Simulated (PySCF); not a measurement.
Consider `CCOC` (C3H8O). Non-hydrogen atoms are numbered in `[CH3:1][CH2:2][O:3][CH3:4]`.

Energies: ωB97X-D3(BJ)/ma-def2-TZVP (PySCF, density fitting, integration grid level 2) on PBE0-D3(BJ)/def2-SVP structures. The prefix ma- adds one diffuse s and one diffuse p function on all atoms but H. ωB97X-D3(BJ) is ωB97X-V with D3(BJ) in place of VV10. Zero-point and thermal terms (298.15 K, 1 bar) come from unscaled PBE0-D3(BJ)/def2-SVP harmonic frequencies, with soft modes damped to free rotors in the entropy.

(1) What are the vertical and the adiabatic ionisation energy for forming the radical cation?

(2) Where does the unpaired spin of the relaxed radical cation sit?

(3) What oxidation potential follows in DMSO (IEF-PCM), given that Fc+/Fc comes at 4.53 V absolute with this functional and basis?

(4) How far is −ε(HOMO) from the vertical value by ΔSCF?

Answers

(1) 9.87 eV vertical and 9.54 eV adiabatic, the latter with zero-point energy.

(2) O3 (ether oxygen) 0.71, H (on C2) 0.10 (intrinsic atomic orbital populations).

(3) In the gas phase ΔG of oxidation is 9.515 eV, and solvation is -12.1 kJ/mol for the parent and -253.0 kJ/mol for the product, so the absolute potential is 7.02 V, or 2.49 V against Fc+/Fc. Fc+/Fc in DMSO, 4.53 V, is ωB97X-D3(BJ)/ma-def2-TZVP on PBE0-D3(BJ)/def2-SVP structures with GFN2-xTB thermal terms. Benchmark calculations put it near 5.0 V in acetonitrile and DMSO, so it is about 0.5 V low, and the value against it can read up to that much too high. The solvent is electrostatics only, on gas-phase structures; the absolute scale refers to an electron at rest in vacuum.

(4) −ε(HOMO) = 9.91 eV, which is 0.05 eV above the ΔSCF value.

Differences come from unrounded values, so a last digit can differ from that of the printed terms.

Run time: the PySCF run behind this (12 atoms in its input) took 8.4 min on one thread of Arm Neoverse V1, with a peak memory of 0.74 GiB. The host was shared with other jobs.
